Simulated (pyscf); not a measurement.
HO–PH–OH + gallane (GaH₃) → HO–PH–O–GaH₂ + hydrogen (H₂), a four-centre exchange (singlet surface; H–O, Ga–H broken, Ga–O, H–H formed). Optimised with ωB97X-D3(BJ)/def2-SVP in PySCF. Energies in kcal/mol from the separated reactants.

AM1 to PM7: differences of heats of formation from MOPAC, which are fitted to 298 K values and so differ in kind from electronic energies by zero-point and thermal terms. 

Problem. Quick PM3 single points give ΔE‡ = -16.6 kcal/mol and ΔE = -70.4 kcal/mol. What does ωB97M-D3(BJ)/def2-TZVP give, and how far is the quick result from it?

Solution. ωB97M-D3(BJ)/def2-TZVP gives ΔE‡ = 8.6 kcal/mol and ΔE = -18.6 kcal/mol. PM3 lies 25.2 kcal/mol under it in the barrier and 51.8 kcal/mol under it in the reaction energy, so on this step it does not hold to within 3.0 kcal/mol. At PM3 this geometry lies under one side, so its ΔE‡ may be no barrier of that level. ωB97M-D3(BJ)/def2-TZVP has limits of its own. On the reactant side the descent ends in an adduct with a Ga–O contact (not fully relaxed), 15.0 kcal/mol under the separated species and 21.0 kcal/mol under the saddle at ωB97X-D3(BJ)/def2-TZVP. On the product side the descent ends in a loose pair of H₂ and HO–PH–O–GaH₂, 1.6 kcal/mol under the separated species and 30.7 kcal/mol under the saddle at ωB97X-D3(BJ)/def2-TZVP. What is counted as formed (Ga–O) is already present as a longer contact in the reactant adduct; forming that adduct is a step of its own. At the saddle there is also a short Ga–H contact that neither side keeps. At ωB97X-D3(BJ)/def2-TZVP the barrier from the zero used here is 6.0 kcal/mol. HO–PH–O–GaH₂ is closed into a four-membered ring by a dative contact from the hydroxyl O to Ga; the short Ga–P distance only spans this ring. This is the saddle that the search found; another between the same sides may lie lower. In the def2 sets elements up to Kr have no core potential.
